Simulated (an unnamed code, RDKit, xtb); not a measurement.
System: silane, SiH$_{4}$, net charge 0, singlet state. SMILES: [SiH4]

Atoms: Si1, H2, H3, H4, H5. Bonds: Si1-H2, Si1-H3, Si1-H4, Si1-H5.

Optimised bond lengths (Å) and angles (degrees) at several levels: UFF with RDKit; GFN2-xTB with xtb; r2SCAN/def2-TZVP with the unnamed code.

```tsv
coordinate	UFF	GFN2-xTB	r2SCAN/def2-TZVP
Si1-H2	1.471	1.461	1.483
H2-Si1-H3	109.5	109.5	109.5
```
